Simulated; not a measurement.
We consider cubic anti-perovskite Sr3BiN (cell taken from a computed entry), described by PBEsol (PAW).

Numerical settings: plane-wave cutoff 520 eV, 8×8×8 k mesh, Fermi–Dirac smearing 0.01 eV, scalar-relativistic PAW data made under PBE.

Cell (relaxed with PBEsol):

```
BiSr3N
1.0
    5.17103     0.00000     0.00000
    0.00000     5.17103     0.00000
    0.00000     0.00000     5.17103
Sr Bi N
3 1 1
Direct
  0.50000   0.50000   0.00000
  0.00000   0.50000   0.50000
  0.50000   0.00000   0.50000
  0.00000   0.00000   0.00000
  0.50000   0.50000   0.50000
```

Task: Estimate the band gap that the calculation returns.

Result: 
* **band gap**: 0.20 eV

Note: this cell isn't known to be the ambient phase, and symmetry holds it in the calculation.

Spin–orbit coupling is not included; it can close the smallest gap of 0.20 eV.

The program is a quantum-chemistry and plane-wave code.
